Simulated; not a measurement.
PBE against CCSD(T) for [BeH]+. Each level is taken at its own relaxed geometries (where no basis is named, def2-TZVP; no orbitals frozen; DFT functionals carry a dispersion term only where D3 is named; B3LYP without a tag has the VWN-RPA local term).

The structure compared is the lowest at CCSD(T) among those that both levels reach and that pass the checks made (modes over 15 cm⁻¹, clear bonding, no singlet with degenerate open orbitals and, where defined, T1 under 0.022 for singlets or 0.03 for open shells and <S²> within 0.1 of the pure value). Its geometry at CCSD(T):

```xyz
2

Be     0.4635     0.1032    -0.4619
H     -0.4635    -0.1032     0.4619
```
Charge +1, spin multiplicity 1.

| quantity | B3LYP/6-31G* | HF/6-31G* | HF/STO-3G | PBE | r2SCAN | B3LYP (VWN5) | PBE0 | CCSD(T) | PBE − CCSD(T) |
|---|---|---|---|---|---|---|---|---|---|
| mean Be–H bond of the singlet (Å) | 1.324 | 1.313 | 1.323 | 1.338 | 1.321 | 1.322 | 1.327 | 1.325 | +0.013 |
| highest mode of the singlet (cm⁻¹) | 2226 | 2348 | 2509 | 2112 | 2204 | 2180 | 2184 | 2157 | -46 |

Singlets are unrestricted at B3LYP/6-31G*, HF/6-31G*, HF/STO-3G, PBE, r2SCAN, B3LYP (VWN5), PBE0, CCSD(T). CCSD(T) started from a stationary point reached with PBE0/def2-TZVP. Multiplicity 3 is left out (a loose contact at CCSD(T)). 

CCSD(T) is a level with limits of its own, so these are differences from it and not errors. Differences are taken before rounding.
Bonds are judged by distance (1.2 times the sum of covalent radii, 1.32 for bridging hydrogen, 1.5 where pieces are held stiffly; atoms across a flat four-ring of two O, N, S or halogen bridges, and doubly bridged s-block atoms, are not joined).
